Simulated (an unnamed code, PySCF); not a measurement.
System: C₂HO (charge 0, doublet). SMILES: [CH]=C=O
Geometry from a B3LYP-D3(BJ)/def2-TZVP (unnamed code) optimisation:
```
C
O 1 1.1710
C 1 1.2878 2 170.77
H 3 1.0711 1 137.10 2 -180.00
```
Charge 0, spin multiplicity 2.

Wanted: enthalpy of formation at 298 K, in kcal/mol. Terms: dispersion terms only where a functional's name holds one; spin-orbit terms left out; UHF or UKS for open shells; non-relativistic. Ab initio and DFT rows: single points at B3LYP-D3(BJ) geometries (unnamed code), with unscaled harmonic terms from B3LYP/6-31G* at its own minima, enthalpies of formation by atomisation with measured atoms.

| species | coefficient | E at BP86/def2-SVP (PySCF), Eh | E at wB97X-V/def2-TZVPD (unnamed code), Eh | H(298 K) - E, kcal/mol |
|---|---|---|---|---|
| [CH]=C=O | +1 | -151.81493 | -151.93301 | 14.62 |
| C atom | -2 | -37.80175 | -37.84665 | - |
| H atom | -1 | -0.49913 | -0.50049 | - |
| O atom | -1 | -74.99134 | -75.06921 | - |

The atoms take no thermal term, since their enthalpies of formation at 0 K are used: the result is the sum of coefficient times E, plus the molecule's thermal term, plus number times (enthalpy of formation minus H(298) - H(0)) over the atoms. Measured values of the atoms (G2/97 table in ASE), kcal/mol:

| atom | number | enthalpy of formation of the gas at 0 K | H(298) - H(0) of the element's standard state |
|---|---|---|---|
| C | 2 | 169.98 | 0.25 |
| H | 1 | 51.63 | 1.01 |
| O | 1 | 58.99 | 1.04 |

Measured values: Active Thermochemical Tables 1.112 (ions: stationary electron), as tabulated in the package chemicals; they hold spin-orbit and core effects, anharmonicity.  Value to compare with, the measured value: 42.5 kcal/mol. 1 Eh = 627.5095 kcal/mol.

**Question.** Work the quantity out at each level, and compare with the measured value.

**Answer.** 
- BP86/def2-SVP: the sum of coefficient times E is -0.72096 Eh, or -452.41 kcal/mol; the thermal terms add 14.62; the atoms' measured terms add 448.03. Result: 10.2 kcal/mol. Its error against the measured value is -32.3 kcal/mol.
- wB97X-V/def2-TZVPD: the sum of coefficient times E is -0.67001 Eh, or -420.44 kcal/mol; the thermal terms add 14.62; the atoms' measured terms add 448.03. Result: 42.2 kcal/mol. Its error against the measured value is -0.3 kcal/mol.
